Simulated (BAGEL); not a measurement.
# C2H4FNO (SMILES C/N=C(/O)F): a chain of runs

We compute the energy (HF/ANO-RCC-VDZP), then a single-point energy (CASSCF(2,2)/ANO-RCC-VDZP) of C2H4FNO. 

Program for the calculation: BAGEL 1.2.2.

1 further run of the same task is left out (it didn't finish).

### Step 1. Starting point

C2H4FNO: 9 atoms, total charge 0, spin state singlet. SMILES: `C/N=C(/O)F`. All atoms were displaced at random from a relaxed shape.

Bond lengths: C1–N2 1.458 Å, N2–C3 1.212 Å, C3–O4 1.349 Å, C3–F5 1.414 Å, C1–H6 1.157 Å, C1–H7 1.084 Å, C1–H8 1.030 Å, O4–H9 1.032 Å. Some angles: C1–N2–C3 121.7°, N2–C3–O4 128.9°, N2–C3–F5 126.5°, O4–C3–F5 104.4°, N2–C1–H6 109.9°, N2–C1–H7 111.8°, N2–C1–H8 113.2°, C3–O4–H9 96.6°, H6–C1–H7 103.6°, H6–C1–H8 108.5°.

### Step 2. A single-point energy at HF/ANO-RCC-VDZP (DKH2, density fitting with svp-jkfit, Cartesian functions) (run 1)

Input file input.json:

```json
{ "bagel" : [

{
  "title" : "molecule",
  "basis" : "ano-rcc-vdzp.json",
  "df_basis" : "svp-jkfit",
  "angstrom" : "true",
  "cartesian" : "true",
  "dkh" : "true",
  "finite_nucleus" : "true",
  "geometry" : [
    { "atom" : "C", "xyz" : [       1.123111,       0.391739,       0.610231 ] },
    { "atom" : "N", "xyz" : [       0.219611,      -0.536271,      -0.058346 ] },
    { "atom" : "C", "xyz" : [      -0.869867,      -0.186719,      -0.457958 ] },
    { "atom" : "O", "xyz" : [      -1.841192,      -0.928807,      -1.029307 ] },
    { "atom" : "F", "xyz" : [      -1.437983,       1.102019,      -0.333251 ] },
    { "atom" : "H", "xyz" : [       2.124605,       0.448660,       0.034555 ] },
    { "atom" : "H", "xyz" : [       1.413630,       0.033206,       1.591576 ] },
    { "atom" : "H", "xyz" : [       0.739514,       1.344241,       0.692997 ] },
    { "atom" : "H", "xyz" : [      -1.305568,      -1.809803,      -1.074797 ] }
  ]
},

{ "title" : "hf" },

{ "title" : "print", "file" : "orbitals.molden", "orbitals" : "true" }

]}
```

The basis set ANO-RCC-VDZP is read from a file made from the Basis Set Exchange's data (not shown).

Run with:

```console
$ BAGEL_NUM_THREADS=1 BAGEL input.json > input.out
```

Log:

```text
* using 1 threads per process

  ===============================================================
  ===============================================================

  Cartesian basis functions are used
  *** Geometry ***

  { "atom" : "C", "xyz" : [      2.122372,      0.740279,      1.153169 ] },
  { "atom" : "N", "xyz" : [      0.415005,     -1.013405,     -0.110258 ] },
  { "atom" : "C", "xyz" : [     -1.643810,     -0.352848,     -0.865415 ] },
  { "atom" : "O", "xyz" : [     -3.479349,     -1.755191,     -1.945108 ] },
  { "atom" : "F", "xyz" : [     -2.717394,      2.082514,     -0.629753 ] },
  { "atom" : "H", "xyz" : [      4.014922,      0.847845,      0.065299 ] },
  { "atom" : "H", "xyz" : [      2.671374,      0.062750,      3.007643 ] },
  { "atom" : "H", "xyz" : [      1.397479,      2.540247,      1.309575 ] },
  { "atom" : "H", "xyz" : [     -2.467166,     -3.420032,     -2.031072 ] },

  Number of auxiliary basis functions:      537

  Since a DF basis is specified, we compute 2- and 3-index integrals:
    o Being stored without compression. Storage requirement is 0.039 GB

  Number of basis functions:       95
  Number of electrons      :       40

    * METHOD: MOLECULE                             0.60

  *** RHF ***

  === Nuclear Repulsion ===
   178.6263706139

      * DIIS with orbital gradients will be used.

  === RHF iteration (ano-rcc-vdzp.json) ===
      0       -260.71422076          0.15699662           0.09
      1       -178.79527736          0.17353444           0.08
      2       -281.53741102          0.13966846           0.08
      3       -299.77499506          0.08597340           0.08
      4       -303.27043630          0.07319121           0.08
      5       -305.52960922          0.04012573           0.08
      6       -306.41577458          0.01423528           0.08
      7       -306.58667201          0.00523000           0.08
      8       -306.60524482          0.00195362           0.08
      9       -306.60788240          0.00086910           0.08
     10       -306.60865393          0.00042298           0.08
     11       -306.60884886          0.00011763           0.08
     12       -306.60886708          0.00003585           0.08
     13       -306.60886790          0.00002238           0.08
     14       -306.60886849          0.00000587           0.08
     15       -306.60886853          0.00000216           0.08
     16       -306.60886853          0.00000109           0.08
     17       -306.60886853          0.00000040           0.08
     18       -306.60886853          0.00000011           0.08
     19       -306.60886853          0.00000004           0.08
     20       -306.60886853          0.00000002           0.08
     21       -306.60886853          0.00000001           0.08
    * SCF iteration converged.

    * Permanent dipole moment:
           (   -0.699487,     0.422142,    -0.167186) a.u.

    * METHOD: HF                                   2.42

    * METHOD: PRINT                                0.02

  ===============================================================
```

Run time: 3.3 s. Hardware: 1 thread of Arm Neoverse V1, shared host; peak memory 0.14 GiB.

### Step 3. A single-point energy at CASSCF(2,2)/ANO-RCC-VDZP (DKH2, density fitting with svp-jkfit, Cartesian functions, micro iterations 50) (run 2)

Edit input.json of step 2 so:

```diff
@@ -6,6 +6,6 @@
   "df_basis" : "svp-jkfit",
-  "angstrom" : "true",
-  "cartesian" : "true",
-  "dkh" : "true",
-  "finite_nucleus" : "true",
+  "angstrom" : true,
+  "cartesian" : true,
+  "dkh" : true,
+  "finite_nucleus" : true,
   "geometry" : [
@@ -25,3 +25,5 @@
 
-{ "title" : "print", "file" : "orbitals.molden", "orbitals" : "true" }
+{ "title" : "casscf", "nstate" : 1, "nact" : 2, "nclosed" : 19, "active" : [17, 33], "maxiter" : 200, "natocc" : true, "maxiter_micro" : 50 },
+
+{ "title" : "print", "file" : "orbitals.molden", "orbitals" : true }
```

The basis set ANO-RCC-VDZP is read from a file made from the Basis Set Exchange's data (not shown).

Run with:

```console
$ BAGEL_NUM_THREADS=1 BAGEL input.json > input.out
```

Log:

```text
* using 1 threads per process

  ===============================================================
  ===============================================================

  Cartesian basis functions are used
  *** Geometry ***

  { "atom" : "C", "xyz" : [      2.122372,      0.740279,      1.153169 ] },
  { "atom" : "N", "xyz" : [      0.415005,     -1.013405,     -0.110258 ] },
  { "atom" : "C", "xyz" : [     -1.643810,     -0.352848,     -0.865415 ] },
  { "atom" : "O", "xyz" : [     -3.479349,     -1.755191,     -1.945108 ] },
  { "atom" : "F", "xyz" : [     -2.717394,      2.082514,     -0.629753 ] },
  { "atom" : "H", "xyz" : [      4.014922,      0.847845,      0.065299 ] },
  { "atom" : "H", "xyz" : [      2.671374,      0.062750,      3.007643 ] },
  { "atom" : "H", "xyz" : [      1.397479,      2.540247,      1.309575 ] },
  { "atom" : "H", "xyz" : [     -2.467166,     -3.420032,     -2.031072 ] },

  Number of auxiliary basis functions:      537

  Since a DF basis is specified, we compute 2- and 3-index integrals:
    o Being stored without compression. Storage requirement is 0.039 GB

  Number of basis functions:       95
  Number of electrons      :       40

    * METHOD: MOLECULE                             0.60

  *** RHF ***

  === Nuclear Repulsion ===
   178.6263706139

      * DIIS with orbital gradients will be used.

  === RHF iteration (ano-rcc-vdzp.json) ===
      0       -260.71422076          0.15699662           0.08
      1       -178.79527736          0.17353444           0.08
      2       -281.53741102          0.13966846           0.08
      3       -299.77499506          0.08597340           0.08
      4       -303.27043630          0.07319121           0.08
      5       -305.52960922          0.04012573           0.08
      6       -306.41577458          0.01423528           0.08
      7       -306.58667201          0.00523000           0.08
      8       -306.60524482          0.00195362           0.08
      9       -306.60788240          0.00086910           0.08
     10       -306.60865393          0.00042298           0.08
     11       -306.60884886          0.00011763           0.08
     12       -306.60886708          0.00003585           0.08
     13       -306.60886790          0.00002238           0.08
     14       -306.60886849          0.00000587           0.08
     15       -306.60886853          0.00000216           0.08
     16       -306.60886853          0.00000109           0.08
     17       -306.60886853          0.00000040           0.08
     18       -306.60886853          0.00000011           0.08
     19       -306.60886853          0.00000004           0.08
     20       -306.60886853          0.00000002           0.08
     21       -306.60886853          0.00000001           0.08
    * SCF iteration converged.

    * Permanent dipole moment:
           (   -0.699487,     0.422142,    -0.167186) a.u.

    * METHOD: HF                                   2.42

  ---------------------------
      CASSCF calculation
  ---------------------------

    ==== Active orbitals : =====
         Orbital 17
         Orbital 33
    ============================

    * nstate   :      1
    * nclosed  :     19
    * nact     :      2
    * nvirt    :     74
  === CASSCF iteration (ano-rcc-vdzp.json) ===

    * Using the second-order algorithm

      0  0      -306.60901855     3.20e-05      0.03

      1  0      -306.60996068     1.64e-04      0.30

      2  0      -306.62154260     7.78e-04      0.36

      3  0      -306.62447854     2.45e-04      0.48

      4  0      -306.62460562     4.72e-05      0.46

      5  0      -306.62460765     1.13e-05      0.46

      6  0      -306.62460771     2.86e-06      0.47

      7  0      -306.62460771     7.31e-07      0.47

      8  0      -306.62460771     1.86e-07      0.46

      9  0      -306.62460771     4.71e-08      0.41

     10  0      -306.62460771     1.18e-08      0.39

     11  0      -306.62460771     3.08e-09      0.35

    * Second-order optimization converged. *

     guess   0:   closed 1.                   open ..

  === FCI iteration ===

      0  0      -306.60867789     8.53e-02      0.00
      1  0      -306.62460691     4.61e-04      0.00
      2  0 *    -306.62460771     3.56e-16      0.00

     * ci vector, state   0, <S^2> = 0.0000
       2.     0.9956733139
       .2    -0.0929228284

    * METHOD: CASSCF                               5.72

    * METHOD: PRINT                                0.02

  ===============================================================
```

Wall time 9 s (1 thread of Arm Neoverse V1, shared host); peak memory 0.15 GiB.

### Step 4. What came out

| quantity | value |
| --- | --- |
| run 1, HF/ANO-RCC-VDZP: total energy | -306.60887 Eh |
| run 1, HF/ANO-RCC-VDZP: dipole moment | 2.12 D |
| run 1, HF/ANO-RCC-VDZP: HOMO energy | -11.70 eV |
| run 1, HF/ANO-RCC-VDZP: LUMO energy | 2.08 eV |
| run 1, HF/ANO-RCC-VDZP: HOMO–LUMO gap | 13.78 eV |
| run 2, CASSCF(2,2)/ANO-RCC-VDZP: total energy | -306.62461 Eh |
